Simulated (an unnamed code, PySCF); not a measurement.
Breaking the C1–N2 bond in CH5N (SMILES CN) (multiplicity 1 held, fragments rigid). Energies count from the point at 1.462 Å.
Geometry at that point (charge 0, multiplicity 1):
```xyz
7

C     -0.700     0.067     0.071
N      0.737    -0.049    -0.175
H     -1.233    -0.631    -0.575
H     -1.030     1.072    -0.198
H     -1.014    -0.125     1.107
H      1.066    -0.978     0.056
H      1.254     0.600     0.406
```

Restricted levels (R-, RO-) in cc, def2 and unpolarised 6-31G sets keep to the state of the molecule at rest.

Cores are frozen in the correlated methods. Rows in 6-31G* carry no dispersion term and start afresh at each structure (6-31G* with six Cartesian d functions).

Programs: unnamed code (Gaussian orbitals); PySCF for 6-31G* rows. Each number belongs to the level named beside it.

Predict the energy at R = 4.680 Å from R-HF/cc-pVTZ.

208.0 kcal/mol

What energy at R = 4.680 Å does R-MP2/cc-pVTZ give?

93.9 kcal/mol

Predict the energy at R = 4.680 Å from R-HF/6-31G*.

217.3 kcal/mol

Doubts at one or more of the structures used: a restricted determinant that unrestricted orbitals would lower (R-HF/6-31G*, R-HF/cc-pVTZ, R-MP2/cc-pVTZ).

The unnamed code is a quantum-chemistry and plane-wave program.
